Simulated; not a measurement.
One elementary step

Start structure (Si2H6F, doublet), relaxed at PBE0-D4/def2-TZVP:

F1  (1.139, -1.059, 0.529)
Si2  (-0.288, -1.327, 1.211)
Si3  (0.120, 1.461, -1.302)
H4  (-0.712, -0.097, 1.920)
H5  (-1.258, -1.687, 0.151)
H6  (-0.121, -2.447, 2.167)
H7  (-0.759, 2.484, -1.927)
H8  (1.140, 2.090, -0.425)
H9  (0.739, 0.581, -2.325)
(Å)

The step: SiH₃F ([F][SiH3]) + SiH₃ → SiH₃F ([F][SiH3]) + SiH₃; bonds formed: F1–Si3; bonds broken: F1–Si2. Computed with an electronic-structure code (basis: def2-TZVPP and def2-QZVPP); correlated methods freeze the cores; orbitals are unrestricted. Extrapolation: Hartree–Fock as exp(−7.88 √X), correlation as X^−2.97. Energies below are by CCSD(T) at an estimated basis limit (MP2 extrapolated from triple and quadruple zeta, plus CCSD(T) − MP2 in triple zeta).

(1) What are the electronic barrier and the energy of the step, from the start structure to the end structure? (An estimate is asked for; the value comes from the calculation.)

T1 diagnostic: at most 0.014. ⟨S²⟩ of the unrestricted Hartree–Fock references: 0.76 (a pure state has 0.75).

## Answers

(1) By the calculation: Barrier 1.500 eV; step energy 0.000 eV (both ends alike: a degenerate step); reverse barrier, their difference, 1.500 eV. Barrier and step energy count from the start structure, the reverse barrier from the end structure.

The saddle point: One imaginary mode of 596i cm⁻¹.
| pair | start (Å) | saddle (Å) | end (Å) |
| --- | --- | --- | --- |
| F1–Si3 | 3.28 | 1.89 | 1.60 |
| F1–Si2 | 1.60 | 1.88 | 3.28 |

Zero-point energy (harmonic, PBE0-D4): ZPE is 1.346 eV at the start and 1.255 eV at the saddle, so the barrier goes from 1.500 to 1.409 eV.

Radical steps of this kind take place in plasma deposition and etching.

Labels in which every atom is bracketed show which atoms are joined, not bond orders.

For scale, one of the runs: CCSD(T)/def2-TZVPP, 199 basis functions (an equivalent command: `dft run in.yaml --threads 4`). The run took 60 s on 4 CPU threads (shared host), with 5.8 GiB of host memory at its peak.
